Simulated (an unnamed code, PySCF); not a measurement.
Species: C2HO, charge 0, multiplicity 2. It need not be the lowest isomer of its formula. SMILES: [C]1=CO1
Geometry: optimised at B3LYP-D3(BJ)/def2-TZVP (unnamed code).


Quantity: enthalpy of formation at 298 K (from the atomisation energy, B3LYP-D3(BJ)/def2-TZVP harmonic zero-point and thermal terms from PySCF, and the atoms' enthalpies of formation in the G2/97 table; no spin-orbit terms, and no core term in the frozen-core levels), in kcal/mol. Cores are frozen in the correlated levels unless marked. Open shells are spin-unrestricted. Spin-orbit coupling is left out. Non-relativistic unless marked X2C. The coupled-cluster limit lacks core correlation, which all-electron functionals hold. Basis-set limits of correlation are two-point, X^-3; Hartree-Fock from the larger set.

| level | program | enthalpy of formation at 298 K (kcal/mol) | minus last row |
|---|---|---|---|
| HF/def2-TZVPD | PySCF | 239.6 | 142.2 |
| HF-D3(BJ)/def2-TZVPD | PySCF + dftd3 | 228.5 | 131.1 |
| r2SCAN-D3(BJ)/def2-TZVPD | unnamed code + dftd3 | 88.2 | -9.2 |
| PBE0-D3(BJ)/def2-TZVP | unnamed code + dftd3 | 88.3 | -9.1 |
| PBE0-D4/def2-TZVP | unnamed code + dftd4 | 88.3 | -9.1 |
| PBE0/def2-TZVPD | unnamed code | 89.1 | -8.3 |
| TPSSh-D3(BJ)/def2-TZVPD | PySCF + dftd3 | 92.6 | -4.8 |
| B2PLYP-D3(BJ)/def2-TZVPD | unnamed code + dftd3 | 96.6 | -0.8 |
| RPA@PBE/cc-pVTZ | unnamed code | 128.2 | 30.8 |
| SCS-MP2/cc-pVTZ | unnamed code | 108.0 | 10.6 |
| CCSD/cc-pVQZ | unnamed code | 116.0 | 18.6 |
| CCSD/CBS(cc-pVTZ,cc-pVQZ) | unnamed code | 111.7 | 14.3 |
| CCSD(T)/6-31G | unnamed code | 181.8 | 84.4 |
| X2C-CCSD(T)/cc-pVTZ-DK | unnamed code | 110.1 | 12.7 |
| CCSD(T)/CBS(cc-pVTZ,cc-pVQZ) | unnamed code | 97.4 | 0.0 |
